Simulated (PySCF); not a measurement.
HLi, charge +1, doublet, at the geometry of the source list (a state made from the parent by changing its charge; the spin is typed, not shown lowest). Base run: PBE/def2-SV(P) in PySCF.

PySCF was given this input:
```python
from pyscf import gto, scf, dft

mol = gto.Mole()
mol.atom = '''
    Li    0.382700    0.116100   -0.559600
    H    -0.382700   -0.116100    0.559600
'''
mol.basis = 'def2-sv(p)'
mol.charge = 1
mol.spin = 1
mol.verbose = 4
mol.build()

mf = dft.UKS(mol)
mf.xc = 'pbe'
mf.kernel()
```

The base run was repeated with changes; each row names its change, and settings that it needs were set with it.

| change | basis functions | E (Eh) | HOMO (eV) |
|---|---|---|---|
| base | 11 | -7.72374 | -16.72 |
| basis = x2c-SVPall; relativity = spin-free X2C; nucleus = Gaussian (with mol.nucmod = 'G') | 14 | -7.72637 | -16.73 |
| basis = x2c-TZVPall; relativity = spin-free X2C; nucleus = Gaussian (with mol.nucmod = 'G') | 20 | -7.73176 | -16.75 |
| basis = ANO-RCC-VDZP; relativity = none | 19 | -7.72639 | -16.60 |
| basis = x2c-TZVPall; relativity = none | 20 | -7.73101 | -16.75 |
| basis = ANO-RCC-VDZP; relativity = spin-free X2C; nucleus = Gaussian (with mol.nucmod = 'G') | 19 | -7.72710 | -16.60 |
| basis = x2c-SVPall; relativity = spin-free X2C | 14 | -7.72637 | -16.73 |
| basis = x2c-TZVPall; relativity = spin-free X2C | 20 | -7.73176 | -16.75 |
| basis = ANO-RCC-VDZP; relativity = spin-free X2C | 19 | -7.72710 | -16.60 |
| basis = x2c-SVPall; relativity = none | 14 | -7.72573 | -16.73 |

Totals shift with the method and basis; they matter in differences.

Open shells are given as the SCF converged; they aren't shown to be the lowest states, and a large step between rows can be another state.

Basis sets contracted for a relativistic Hamiltonian are a mismatch without it, so the rows without relativity aren't non-relativistic limits. No row has spin-orbit coupling; sets with core potentials leave out the core electrons.
